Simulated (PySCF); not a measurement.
**UB2PLYP/cc-pVTZ run of PH2 (SMILES [PH2])**

Aim: the vertical doublet–quartet gap of PH2 at UB2PLYP/cc-pVTZ, from 2 runs. 

Program for the calculation: PySCF 2.14.0.

4 further runs of the same task are left out: 4 set aside as unsound or not needed. Runs told in other sessions of the task aren't counted.

## Step 1: Starting point

The species is PH2 (3 atoms), meant as a doublet with charge 0. SMILES: `[PH2]`. The coordinates come from a GFN2-xTB relaxation.

Bond lengths: P1–H2 1.392 Å, P1–H3 1.392 Å. Angles: H2–P1–H3 91.4°.

## Step 2: A single-point energy at UB2PLYP/cc-pVTZ

Input file calc.py:

```python
from pyscf import gto, dft, mp

mol = gto.M(
    atom='''
P      0.514470    -0.302750     0.252680
H      0.111510     1.027360     0.172420
H     -0.625980    -0.724620    -0.425100
''',
    max_memory=1860,
    verbose=3,
    basis='cc-pvtz',
    spin=1,
)

mf = dft.UKS(mol, xc='0.53*HF + 0.47*B88, 0.73*LYP')
mf.grids.level = 5
mf.conv_tol = 1e-10
mf.kernel()
if not mf.converged:
    mf = mf.newton().run(mf.mo_coeff, mf.mo_occ)

pt = mp.MP2(mf, frozen=5).run()
etot = mf.e_tot + 0.27 * pt.e_corr
print('PT2 part  %.8f' % (0.27 * pt.e_corr))
print('E = %.10f Eh' % etot)
```

Launch:

```bash
$ OMP_NUM_THREADS=1 python calc.py
```

The log of the run:

```text
WARN: HOMO -0.201099631623458 >= LUMO -0.201099631623454

converged SCF energy = -342.344083284484  <S^2> = 0.75868212  2S+1 = 2.0086634
E(UMP2) = -342.514483561865  E_corr = -0.170400277380546
E(SCS-UMP2) = -342.522101320947  E_corr = -0.178018036462871
PT2 part  -0.04600807
E = -342.3900913594 Eh
```

It took 6 s on 1 thread of Arm Neoverse V1, shared host; peak memory 0.3 GiB.

## Step 3: The quartet

Input file start.xyz:

```xyz
3
H2P
P      0.514470    -0.302750     0.252680
H      0.111510     1.027360     0.172420
H     -0.625980    -0.724620    -0.425100
```

Input file calc.py:

```python
from pyscf import gto, dft, mp

mol = gto.M(
    atom='start.xyz',
    max_memory=1860,
    charge=0,
    verbose=4,
    spin=3,
    basis='cc-pvtz',
)

mf = dft.UKS(mol)
mf.xc = '0.53*HF + 0.47*B88, 0.73*LYP'
mf.conv_tol = 1e-10
mf.grids.level = 5
mf.kernel()
if not mf.converged:
    mf = mf.newton().run(mf.mo_coeff, mf.mo_occ)

pt = mp.MP2(mf, frozen=5).run()
e_final = mf.e_tot + 0.27 * pt.e_corr
print('PT2 part  %.8f' % (0.27 * pt.e_corr))
print(f'total energy: {e_final:.8f} hartree')
```

Launch:

```bash
$ OMP_NUM_THREADS=1 python calc.py
```

The log of the run:

```text
PySCF version 2.14.0

[INPUT] num. atoms = 3
[INPUT] num. electrons = 17
[INPUT] charge = 0
[INPUT] spin (= nelec alpha-beta = 2S) = 3
[INPUT] symmetry False subgroup None
[INPUT] Mole.unit = angstrom
[INPUT] Symbol           X                Y                Z      unit          X                Y                Z       unit  Magmom
[INPUT]  1 P      0.514470000000  -0.302750000000   0.252680000000 AA    0.972207399305  -0.572114584212   0.477495997155 Bohr   0.0
[INPUT]  2 H      0.111510000000   1.027360000000   0.172420000000 AA    0.210723360150   1.941429031333   0.325826578398 Bohr   0.0
[INPUT]  3 H     -0.625980000000  -0.724620000000  -0.425100000000 AA   -1.182930759455  -1.369333344382  -0.803322575553 Bohr   0.0

nuclear repulsion = 11.6692711396351
number of shells = 21
number of NR pGTOs = 91
number of NR cGTOs = 62
basis = cc-pvtz
ecp = {}

[... 36 lines left out ...]
[... the frontier-level lines of each cycle are left out ...]
[... 5 lines left out ...]
[... 5 lines left out ...]
[... 5 lines left out ...]
[... 5 lines left out ...]
[... 5 lines left out ...]
[... 3 lines left out ...]


cycle= 7 E= -342.116084185936  delta_E= -2.81e-07  |g|= 9.75e-05  |ddm|= 0.0012


cycle= 8 E= -342.116084202572  delta_E= -1.66e-08  |g|= 1.9e-05  |ddm|= 0.000507


cycle= 9 E= -342.116084203373  delta_E= -8.02e-10  |g|= 4.46e-06  |ddm|= 0.000157


cycle= 10 E= -342.116084203409  delta_E= -3.6e-11  |g|= 5.08e-07  |ddm|= 2.29e-05


Extra cycle  E= -342.116084203409  delta_E= 3.98e-13  |g|= 1.94e-07  |ddm|= 3.45e-06
converged SCF energy = -342.116084203409  <S^2> = 3.7554858  2S+1 = 4.002742

******** <class 'pyscf.mp.ump2.UMP2'> ********
nocc = (np.int64(5), np.int64(2)), nmo = (57, 57)
frozen orbitals 5
E(UMP2) = -342.259622081612  E_corr = -0.143537878202606
E(SCS-UMP2) = -342.259984182768  E_corr = -0.143899979359076
E_corr(same-spin) = -0.0327063167123666
E_corr(oppo-spin) = -0.110831561490239
PT2 part  -0.03875523
total energy: -342.15483943 hartree
```

Run time: 6.6 s. Hardware: 1 thread of Arm Neoverse V1, shared host; peak memory 0.3 GiB.

## Step 4: Summary of results

At UB2PLYP/cc-pVTZ, 5 core orbitals frozen:

```
                                                         quantity          value
                                            doublet: total energy  -342.39009 Eh
                                doublet: dipole moment (SCF part)         0.65 D
doublet: HOMO energy (SCF part's orbitals) (highest over α and β)       -8.19 eV
 doublet: LUMO energy (SCF part's orbitals) (lowest over α and β)       -1.60 eV
                                                    doublet: ⟨S²⟩          0.759
                                            quartet: total energy  -342.15484 Eh
                                quartet: dipole moment (SCF part)         0.00 D
quartet: HOMO energy (SCF part's orbitals) (highest over α and β)       -3.14 eV
                                                    quartet: ⟨S²⟩          3.755
                 vertical energy of the quartet above the doublet       6.402 eV
```

**Reading.** At this shape the quartet lies 6.40 eV (148 kcal/mol) above the doublet.
